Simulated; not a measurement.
Born–Oppenheimer molecular dynamics of CH4NSi (7 atoms, charge -1, multiplicity 1). It starts at the highest image of a converged band. Of that band: The profile has 2 maxima (images 1, 4) with wells between them (image 2): this band takes more than one step, which may be the mechanism or a detour left from its start path. A vibrational analysis at the climbing image gives one clearly imaginary mode, 1028i cm⁻¹: a first-order saddle point.

The calculation used RKS PBE0-D4/def2-SVP.

```
ensemble                      : NVE (velocity Verlet)
time step                     : 0.5 fs
steps asked                   : 200
starting velocities drawn for : 300 K
seed                          : 11316
```

Frames 1 fs apart, positions in Å.

Velocities at 25.0 fs (Å/ps):

```
C -4.00 0.55 0.47
N 1.73 5.52 -2.38
Si 0.73 -8.16 -3.68
H 7.73 18.92 14.44
H -15.98 5.94 6.93
H 44.59 -11.44 60.20
H -32.95 130.59 48.38
```

```xyz
7
Properties=species:S:1:pos:R:3 time_fs=25.0 energy_less_start_eV=-1.383 T=2439
C -0.767 -1.699 0.243
N -0.027 -0.626 0.061
Si 0.547 0.933 0.098
H -1.603 -1.425 1.000
H 1.017 1.396 -1.292
H -0.294 2.258 0.256
H 1.978 1.407 0.891
7
Properties=species:S:1:pos:R:3 time_fs=26.0 energy_less_start_eV=-1.265 T=2256
C -0.771 -1.698 0.244
N -0.025 -0.621 0.059
Si 0.548 0.925 0.095
H -1.596 -1.407 1.014
H 1.002 1.400 -1.285
H -0.251 2.245 0.319
H 1.937 1.532 0.937
7
Properties=species:S:1:pos:R:3 time_fs=27.0 energy_less_start_eV=-1.112 T=2019
C -0.774 -1.696 0.244
N -0.023 -0.617 0.057
Si 0.550 0.918 0.091
H -1.589 -1.391 1.027
H 0.986 1.400 -1.278
H -0.210 2.229 0.386
H 1.882 1.644 0.978
7
Properties=species:S:1:pos:R:3 time_fs=28.0 energy_less_start_eV=-0.939 T=1752
C -0.777 -1.692 0.245
N -0.022 -0.614 0.055
Si 0.552 0.912 0.087
H -1.583 -1.377 1.039
H 0.973 1.397 -1.274
H -0.176 2.211 0.455
H 1.816 1.739 1.011
7
Properties=species:S:1:pos:R:3 time_fs=29.0 energy_less_start_eV=-0.764 T=1482
C -0.779 -1.688 0.246
N -0.021 -0.613 0.054
Si 0.554 0.907 0.084
H -1.576 -1.366 1.048
H 0.961 1.391 -1.272
H -0.150 2.192 0.524
H 1.742 1.816 1.038
7
Properties=species:S:1:pos:R:3 time_fs=30.0 energy_less_start_eV=-0.604 T=1234
C -0.781 -1.681 0.248
N -0.020 -0.613 0.052
Si 0.557 0.903 0.080
H -1.568 -1.358 1.056
H 0.952 1.383 -1.273
H -0.136 2.172 0.593
H 1.663 1.872 1.057
7
Properties=species:S:1:pos:R:3 time_fs=31.0 energy_less_start_eV=-0.474 T=1034
C -0.783 -1.674 0.249
N -0.019 -0.615 0.051
Si 0.560 0.901 0.077
H -1.560 -1.353 1.062
H 0.945 1.375 -1.278
H -0.133 2.152 0.658
H 1.584 1.906 1.068
7
Properties=species:S:1:pos:R:3 time_fs=32.0 energy_less_start_eV=-0.390 T=904
C -0.785 -1.665 0.251
N -0.018 -0.619 0.050
Si 0.563 0.899 0.075
H -1.552 -1.352 1.069
H 0.940 1.367 -1.285
H -0.144 2.131 0.717
H 1.508 1.919 1.072
7
Properties=species:S:1:pos:R:3 time_fs=33.0 energy_less_start_eV=-0.357 T=853
C -0.786 -1.656 0.253
N -0.017 -0.624 0.049
Si 0.566 0.899 0.073
H -1.545 -1.354 1.075
H 0.938 1.361 -1.294
H -0.169 2.110 0.768
H 1.438 1.910 1.070
7
Properties=species:S:1:pos:R:3 time_fs=34.0 energy_less_start_eV=-0.374 T=878
C -0.787 -1.647 0.255
N -0.015 -0.630 0.048
Si 0.569 0.900 0.072
H -1.539 -1.357 1.084
H 0.937 1.355 -1.305
H -0.208 2.088 0.810
H 1.378 1.880 1.061
7
Properties=species:S:1:pos:R:3 time_fs=35.0 energy_less_start_eV=-0.422 T=952
C -0.789 -1.637 0.257
N -0.013 -0.636 0.046
Si 0.572 0.902 0.071
H -1.534 -1.361 1.095
H 0.936 1.351 -1.315
H -0.259 2.065 0.841
H 1.330 1.832 1.048
7
Properties=species:S:1:pos:R:3 time_fs=36.0 energy_less_start_eV=-0.478 T=1039
C -0.791 -1.628 0.259
N -0.010 -0.642 0.045
Si 0.575 0.905 0.070
H -1.531 -1.365 1.108
H 0.936 1.349 -1.324
H -0.321 2.041 0.860
H 1.299 1.770 1.033
```

Of the whole run (100 fs, mean temperature of the second half 1499 K): The conserved energy stayed within 0.39 meV per atom of its start (net change -0.1 meV per atom), so the integration is sound. The system heated up, since it started high on the potential surface and ran downhill. A run of 0.1 ps of so small a system gives no equilibrium averages. The orbitals stay closed-shell, which can raise the energy where a bond breaks towards radicals; this wasn't checked here. Limits of this set-up: an anion without diffuse functions, the dipole of an ion depends on the origin.

Run time: 5.3 min on 1 thread of Arm Neoverse V1 (shared host), peak memory 0.12 GiB.
